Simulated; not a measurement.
1T (CdI2-type) CdI2, treated with r²SCAN50 (PAW).

Numerical settings: plane-wave cutoff 520 eV, 9×9×4 k mesh (along the axes of the cell as run), Fermi–Dirac smearing 0.01 eV, scalar-relativistic PAW data made under PBE.

Cell (measured lattice):

```cif
data_CdI2
_chemical_formula_sum 'Cd1 I2'
_space_group_name_H-M_alt 'P-3m1'
_space_group_IT_number 164
_space_group_name_Hall '-P 3 2"'
_cell_length_a 4.24400
_cell_length_b 4.24400
_cell_length_c 6.85900
_cell_angle_alpha 90.000
_cell_angle_beta 90.000
_cell_angle_gamma 120.000
loop_
_atom_site_label
_atom_site_type_symbol
_atom_site_symmetry_multiplicity
_atom_site_Wyckoff_symbol
_atom_site_fract_x
_atom_site_fract_y
_atom_site_fract_z
_atom_site_occupancy
Cd1 Cd 1 a 0.00000 0.00000 0.00000 1
I1 I 2 d 0.66667 0.33333 0.24920 1
```

Q: Predict the band gap and smallest direct gap on the k points sampled.

A: 
* **band gap**: 5.85 eV
* **smallest direct gap on the k points sampled**: 6.19 eV

Note: cell and atoms aren't relaxed at this level (largest force component 0.13 eV/Å).

Spin–orbit coupling is not included; with these elements it can move the gap by several tenths of an eV or more.

Static lattice: no zero-point or thermal effects.

The result took about 20 core-minutes (a rough figure).
